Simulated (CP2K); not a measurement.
# Si2H6 (disilane) at HF/aug-cc-pVDZ

Aim: the energy change on altering one bond length of Si2H6 (disilane) at HF/aug-cc-pVDZ, from 2 runs. 

The calculation is run with CP2K 2026.2.

1 further run of the same task is left out (it didn't finish).

### Step 1. The molecule

Si2H6 has 8 atoms, charge 0, and is taken as a singlet. SMILES: `[SiH3][SiH3]`. The coordinates come from a PBE0-D4/def2-TZVP relaxation.

Bond lengths: Si1–Si2 2.338 Å, Si1–H3 1.488 Å, Si1–H4 1.488 Å, Si1–H5 1.488 Å, Si2–H6 1.488 Å, Si2–H7 1.488 Å, Si2–H8 1.488 Å. Some angles: Si1–Si2–H6 110.3°, Si1–Si2–H7 110.3°, Si1–Si2–H8 110.3°, Si2–Si1–H3 110.3°, Si2–Si1–H4 110.3°, Si2–Si1–H5 110.3°, H6–Si2–H7 108.7°, H6–Si2–H8 108.7°, H7–Si2–H8 108.7°, H3–Si1–H4 108.7°.

### Step 2. The energy at HF/aug-cc-pVDZ

calc.inp

```
&GLOBAL
 PROJECT calc
 RUN_TYPE ENERGY
 PRINT_LEVEL MEDIUM
&END GLOBAL

&FORCE_EVAL
 METHOD QS
 &DFT
  BASIS_SET_FILE_NAME ./aug_cc_pvdz.basis
  POTENTIAL_FILE_NAME POTENTIAL
  ! Quickstep
  &QS
   METHOD GAPW
   EPS_DEFAULT 1.0E-10
  &END QS
  &MGRID
   CUTOFF 280
   REL_CUTOFF 50
   NGRIDS 4
  &END MGRID
  &POISSON
   PERIODIC NONE
   POISSON_SOLVER MULTIPOLE
  &END POISSON
  &SCF
   SCF_GUESS ATOMIC
   EPS_SCF 1.0E-06
   MAX_SCF 40
   &OT
    MINIMIZER CG
    PRECONDITIONER FULL_SINGLE_INVERSE
    LINESEARCH 3PNT
   &END OT
   &OUTER_SCF
    EPS_SCF 1.0E-06
    MAX_SCF 10
   &END OUTER_SCF
  &END SCF
  &XC
   &XC_FUNCTIONAL NONE
   &END XC_FUNCTIONAL
   ! exact exchange
   &HF
    FRACTION 1
    &SCREENING
     EPS_SCHWARZ 1.0E-10
    &END SCREENING
    &MEMORY
     MAX_MEMORY 1050
    &END MEMORY
   &END HF
  &END XC
  &PRINT
   &MOMENTS
    PERIODIC F
    REFERENCE COM
    MAX_MOMENT 1
   &END MOMENTS
   &MO_CUBES
    NLUMO 1
    NHOMO -1
    WRITE_CUBE F
   &END MO_CUBES
   &LOWDIN ON
   &END LOWDIN
   &HIRSHFELD OFF
   &END HIRSHFELD
   &MO_MOLDEN ON
    NDIGITS 8
    NLUMO 1
   &END MO_MOLDEN
  &END PRINT
 &END DFT
 ! atoms, cell and kinds
 &SUBSYS
  ! box in angstrom
  &CELL
   ABC 11 11.9 12.2
   PERIODIC NONE
  &END CELL
  &COORD
   UNIT bohr
   Si    -0.6434517     0.9263437    -1.8989858
   Si     0.6869154    -0.9531779     1.8727186
   H      1.5758426     1.7918383    -3.3918694
   H     -2.1030762    -0.9144385    -3.4428920
   H     -2.2827892     3.1446932    -1.3566344
   H      2.1523981     0.8855257     3.4134123
   H      2.3207727    -3.1756848     1.3303672
   H     -1.5325679    -1.8126253     3.3686258
  &END COORD
  &TOPOLOGY
   &CENTER_COORDINATES
   &END CENTER_COORDINATES
  &END TOPOLOGY
  &KIND Si
   BASIS_SET aug-cc-pVDZ
   POTENTIAL ALL
   LEBEDEV_GRID 194
   RADIAL_GRID 100
  &END KIND
  &KIND H
   BASIS_SET aug-cc-pVDZ
   POTENTIAL ALL
   LEBEDEV_GRID 194
   RADIAL_GRID 100
  &END KIND
 &END SUBSYS
&END FORCE_EVAL
```

On the command line:

```console
$ OMP_NUM_THREADS=1 cp2k.psmp calc.inp > calc.out
```

Standard output:

```text
CP2K| version string:                                       CP2K version 2026.2
[...]
 GLOBAL| Method name                                                        CP2K
[...]
 GLOBAL| Run type                                                         ENERGY
[...]
 DFT| Spin restricted Kohn-Sham (RKS) calculation                            RKS
 DFT| Multiplicity                                                             1
[...]
 DFT| Charge                                                                   0
[...]
 QS| Method:                                                                GAPW
[...]
 QS| Density cutoff [a.u.]:                                                140.0
[...]
 QS| Relative density cutoff [a.u.]:                                        25.0
[...]
                             - Atoms:                                          8
[...]
                             - Spherical basis functions:                    108
[...]
 Number of electrons:                                                         34
[...]
     1 OT CG       0.64E-01    7.7     0.88362643      -527.7220710518 -5.28E+02
[...]
    36 OT CG       0.18E-02    0.6     0.00000088      -581.3406935415 -1.25E-12
  *** SCF run converged in    36 steps ***
[...]
  Overlap energy of the core charge distribution:               0.00000017976546
  Self energy of the core charge distribution:               -259.78365824267144
  Core Hamiltonian energy:                                   -320.97377706152383
  Hartree energy:                                              66.38241656176689
  Exchange-correlation energy:                                  0.00000000000000
  Hartree-Fock Exchange energy:                               -42.86281306863833
[...]
                     Mulliken Population Analysis
 #  Atom  Element  Kind  Atomic population                           Net charge
       1     Si       1         14.057365                             -0.057365
       2     Si       1         14.057397                             -0.057397
       3     H        2          0.981013                              0.018987
       4     H        2          0.980913                              0.019087
       5     H        2          0.980714                              0.019286
       6     H        2          0.980887                              0.019113
       7     H        2          0.980746                              0.019254
       8     H        2          0.980965                              0.019035
 # Total charge                             34.000000                  0.000000
[...]
  Dipole moment [Debye]
    X= -0.1586834E-03 Y=  0.9480611E-04 Z=  0.1437652E-03  Total=      0.0002342
[...]
 HOMO - LUMO gap [eV] :   12.076322
 ENERGY| Total FORCE_EVAL ( QS ) energy [hartree]           -581.340693541528026
[...]
```

Wall time 2.8 min (1 thread of Arm Neoverse V2, shared host); peak memory 0.79 GiB.

### Step 3. The distorted shape

molecule.xyz

```xyz
8

Si    -0.080242     0.138019    -1.091003
Si     0.623758    -0.856581     0.904897
H      1.094158     0.596019    -1.881003
H     -0.852642    -0.836081    -1.908003
H     -1.208000     1.664100    -0.717900
H      1.399258     0.116419     1.720197
H      1.488358    -2.032681     0.617897
H     -0.550742    -1.311381     1.696497
```

gas.inp

```
&GLOBAL
 PROJECT_NAME gas
 RUN_TYPE ENERGY
 PRINT_LEVEL MEDIUM
&END

&FORCE_EVAL
 METHOD Quickstep
 &DFT
  BASIS_SET_FILE_NAME ./aug_cc_pvdz.basis
  POTENTIAL_FILE_NAME POTENTIAL
  &QS
   METHOD GAPW
   EPS_DEFAULT 1.0E-10
  &END
  &MGRID
   CUTOFF 280
   REL_CUTOFF 50
   NGRIDS 4
  &END
  &POISSON
   PERIODIC NONE
   POISSON_SOLVER MULTIPOLE
  &END
  &SCF
   SCF_GUESS ATOMIC
   EPS_SCF 1.0E-07
   MAX_SCF 80
   ADDED_MOS 5
   &DIAGONALIZATION
    ALGORITHM STANDARD
   &END
   &MIXING
    METHOD DIRECT_P_MIXING
    ALPHA 0.4
   &END
  &END
  &XC
   &XC_FUNCTIONAL NONE
   &END
   &HF
    FRACTION 1
    &SCREENING
     EPS_SCHWARZ 1.0E-10
    &END
    &MEMORY
     MAX_MEMORY 1050
    &END
   &END
  &END
  &PRINT
   &MOMENTS
    PERIODIC F
    REFERENCE COM
    MAX_MOMENT 1
   &END
   &MO ON
    ENERGIES T
    OCCUPATION_NUMBERS T
    NDIGITS 6
    &EACH
     QS_SCF 0
    &END
    ADD_LAST NUMERIC
   &END
   &LOWDIN ON
   &END
   &HIRSHFELD OFF
   &END
  &END
 &END
 &SUBSYS
  &CELL
   ABC 11.3 12.3 12.2
   PERIODIC NONE
  &END
  &TOPOLOGY
   COORD_FILE_NAME molecule.xyz
   COORD_FILE_FORMAT XYZ
   &CENTER_COORDINATES
   &END
  &END
  &KIND Si
   BASIS_SET aug-cc-pVDZ
   POTENTIAL ALL
   LEBEDEV_GRID 194
   RADIAL_GRID 100
  &END
  &KIND H
   BASIS_SET aug-cc-pVDZ
   POTENTIAL ALL
   LEBEDEV_GRID 194
   RADIAL_GRID 100
  &END
 &END
&END
```

On the command line:

```console
$ OMP_NUM_THREADS=1 cp2k.psmp gas.inp > gas.out
```

Standard output:

```text
CP2K| version string:                                       CP2K version 2026.2
[...]
 GLOBAL| Method name                                                        CP2K
[...]
 GLOBAL| Run type                                                         ENERGY
[...]
 DFT| Spin restricted Kohn-Sham (RKS) calculation                            RKS
 DFT| Multiplicity                                                             1
[...]
 DFT| Charge                                                                   0
[...]
 QS| Method:                                                                GAPW
[...]
 QS| Density cutoff [a.u.]:                                                140.0
[...]
 QS| Relative density cutoff [a.u.]:                                        25.0
[...]
                             - Atoms:                                          8
[...]
                             - Spherical basis functions:                    108
[...]
 Number of electrons:                                                         34
[...]
     1 P_Mix/Diag. 0.40E+00    7.6     0.92470372      -581.2638859100 -5.81E+02
[...]
    16 DIIS/Diag.  0.17E-07    0.6     0.00000003      -581.3019492402  0.00E+00
  *** SCF run converged in    16 steps ***
[...]
  Overlap energy of the core charge distribution:               0.00000014981023
  Self energy of the core charge distribution:               -259.78365824267144
  Core Hamiltonian energy:                                   -321.15950200259573
  Hartree energy:                                              66.56770421826207
  Exchange-correlation energy:                                  0.00000000000000
  Hartree-Fock Exchange energy:                               -42.76712753223380
[...]
                     Mulliken Population Analysis
 #  Atom  Element  Kind  Atomic population                           Net charge
       1     Si       1         13.930245                              0.069755
       2     Si       1         14.014333                             -0.014333
       3     H        2          0.961930                              0.038070
       4     H        2          0.961811                              0.038189
       5     H        2          1.183026                             -0.183026
       6     H        2          0.979998                              0.020002
       7     H        2          0.988448                              0.011552
       8     H        2          0.980208                              0.019792
 # Total charge                             34.000000                 -0.000000
[...]
  Dipole moment [Debye]
    X=  0.5278223E+00 Y= -0.7154009E+00 Z= -0.3708259E-01  Total=      0.8898145
 ENERGY| Total FORCE_EVAL ( QS ) energy [hartree]           -581.301949240226691
[...]
```

It took 17 s on 1 thread of Arm Neoverse V2, shared host; peak memory 0.81 GiB.

### Step 4. Outcome

At HF/aug-cc-pVDZ:

| quantity | value |
| --- | --- |
| first shape: total energy | -581.34069 Eh |
| first shape: dipole moment | 0.00 D |
| first shape: HOMO energy | -11.00 eV |
| first shape: LUMO energy | 1.07 eV |
| first shape: HOMO–LUMO gap | 12.08 eV |
| distorted shape: total energy | -581.30195 Eh |
| distorted shape: dipole moment | 0.89 D |
| distorted shape: HOMO energy | -10.86 eV |
| distorted shape: LUMO energy | 1.02 eV |
| distorted shape: HOMO–LUMO gap | 11.88 eV |
| energy change with the Si1–H5 bond stretched from 1.488 to 1.934 Å | 1.054 eV |

**Reading.** With the Si1–H5 bond stretched from 1.488 to 1.934 Å the energy rises by 1.05 eV (24 kcal/mol). The first shape isn't relaxed at this level, so the change isn't measured from a minimum.
